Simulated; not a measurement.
Input file:

```yaml
crystal:
  periodic: [false, false, false]
  atoms:
    - { symbol: "N", position_ang: [-0.6635, 0.601, -0.8506] }
    - { symbol: C, position_ang: [0.4922, 0.1734, -0.2605] }
    - { symbol: "N", position_ang: [0.0021, -0.8027, 0.6627] }
    - { symbol: H, position_ang: [-1.1232, -0.1712, -1.2099] }
    - { symbol: H, position_ang: [-1.3156, 1.0067, -0.1529] }
    - { symbol: H, position_ang: [1.0414, 1.0007, 0.234] }
    - { symbol: H, position_ang: [1.1762, -0.2737, -1.0072] }
    - { symbol: H, position_ang: [0.8818, -1.2663, 1.064] }
    - { symbol: H, position_ang: [-0.4029, -0.3142, 1.5033] }
basis:
  gaussian: { orbitals: def2-SVP }
hamiltonian:
  xc: pbe0
  dispersion: d4
relax:
  f_tol: 0.02
  max_steps: 50
```

Command:

```bash
$ dft run input.yaml --threads 1 --pin off --max-ram 2048MiB --backend cpu --events-out ev --progress --plain --runs-dir out
```

Hardware: 1 thread of Arm Neoverse V2 (shared host).

Q: Roughly how long does this run take, and how much memory?

A: 16 s, with a peak of 0.13 GiB, for 8 ionic steps.
